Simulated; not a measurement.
The input, for the program:

```yaml
crystal:
  periodic: [false, false, false]
  atoms:
    - {symbol: Si, position_ang: [0.000000, -0.062715, 1.169246]}
    - {symbol: Al, position_ang: [0.000000, 0.010803, -1.250638]}
    - {symbol: H, position_ang: [0.000000, 1.458308, 0.898135]}
basis:
  gaussian: {orbitals: cc-pVTZ}
correlation: {active_space: {ras: {orbitals: [4, 0, 68], electrons: 8, max_holes: 2, max_particles: 2}, fixed_orbitals: true}}
output: {forces: true}
```

```sh
$ dft run in.yaml --threads 1 --pin off --events-out ev --progress --plain --max-ram 2393MiB
```

The program prints:

```
503 factors; integrals over basis functions are off by at most 1.1e-3 eV
mean field evaluation 1: about -14456.5568 eV, gradient 1.2e1 eV
mean field evaluation 2: about -14456.5603 eV, gradient 1.2e1 eV
mean field evaluation 4: about -14457.6641 eV, gradient 1.5e0 eV
mean field evaluation 8: about -14457.6926 eV, gradient 1.7e-1 eV
mean field evaluation 16: about -14457.7806 eV, gradient 9.3e-1 eV
mean field evaluation 32: about -14457.6934 eV, gradient 6.5e-2 eV
mean field -14458.40564685 eV, -531.3366072625 hartree, gradient 3.6e-6 eV, S^2 0.000000; 6 other end points of the search recorded, 0 dependent functions left out
reference -14458.40564685 eV, -531.3366072625 hartree; 14, 14 occupied and 68, 68 virtual orbitals, 503 factors
Error: with vectors over 55209 determinants and the model space of their search the run needs 2.65 GiB of the host's memory, and 2.33 GiB are given
refused for memory
```

The run gave no result to rely on (out of memory).

Ran on 1 thread of AMD EPYC 9R45, shared host: 0.69 s wall, 0.18 GiB peak host memory.
